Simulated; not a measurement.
Reaction: C2H4 (SMILES C=C) → C2H4 (parent SMILES C=C, triplet)
Each species at its own B3LYP-D3(BJ)/def2-TZVP minimum.

Property: adiabatic triplet-singlet gap (0 K, harmonic B3LYP-D3(BJ) zero-point energies), in kcal/mol. Radicals and triplets start from unrestricted determinants; spin-orbit coupling is neglected. CBS(X,Y): correlation extrapolated as X^-3, Hartree-Fock from the larger set (Q,5: extrapolated as (X+1)exp(-9√X)). A bracket is a step between two methods taken in the basis named. Functionals run without relativity, which enters their misses. Double hybrids freeze cores in their MP2 part. 'core' is core correlation in cc-pwCVTZ, 'X2C' scalar relativity in cc-pVTZ-DK, both at CCSD(T). The spin of C2H4 (parent SMILES C=C, triplet) was assumed, and the state is the lowest solution found for it.

CCSD(T)/CBS(cc-pVQZ,cc-pV5Z) + [CCSDT(Q) - CCSD(T)]/cc-pVTZ + core + X2C gives 65.5 kcal/mol.

Question: What does PBE/def2-TZVPD give here, and how do the other levels compare?

Answer: PBE gives 60.9 kcal/mol, 4.6 kcal/mol below it. Differences of the others: B3LYP/def2-TZVPD -4.5; PBE0/def2-TZVPD -7.5; B2PLYP/def2-TZVPD -2.7; CCSD(T)/CBS(cc-pVQZ,cc-pV5Z) + core + X2C 0.0 kcal/mol. Nearer than PBE: B3LYP/def2-TZVPD, B2PLYP/def2-TZVPD, CCSD(T)/CBS(cc-pVQZ,cc-pV5Z) + core + X2C.
